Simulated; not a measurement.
Structure relaxation of Mg2Pd

Method: DFT PBE, scalar-relativistic, plane waves, PAW. Cutoff 420 eV, Γ-centred k mesh, Gaussian smearing, no spin polarisation in the final step.

A relaxed cell is given with its space group left out.

```
Mg Pd
1.0
     0.00000    3.16084    3.16084
     3.16084    0.00000    3.16084
     3.16084    3.16084    0.00000
Mg Pd
2 1
Direct
  0.25000 0.25000 0.25000
  0.75000 0.75000 0.75000
  0.00000 0.00000 0.00000
```

The zero of energy is the elements' standard structures at the same level; no fitted shifts are applied.

**Question.** What space group does it have?

**Answer.** Fm-3m (No. 225). Conventional cell: a = 6.322 Å. Mg is coordinated by 4 Pd at 2.74 Å and 6 Mg at 3.16 Å; Pd has 8 Mg at 2.74 Å.

**Question.** What is its formation energy per atom?

**Answer.** -0.41 eV/atom.

**Question.** Is it a metal?

**Answer.** Yes, bands cross the Fermi level on the 12×12×12 mesh.

The final run used a 12×12×12 mesh on its 3-atom cell and 0.10 eV smearing. The k mesh leaves about 4 meV/atom of noise in metals. The cell came from a trial start, so Mg2Pd may not exist in this structure.

Cost: 3 runs of about 0.34 core-minutes in all, on Arm Neoverse V1 (shared hosts).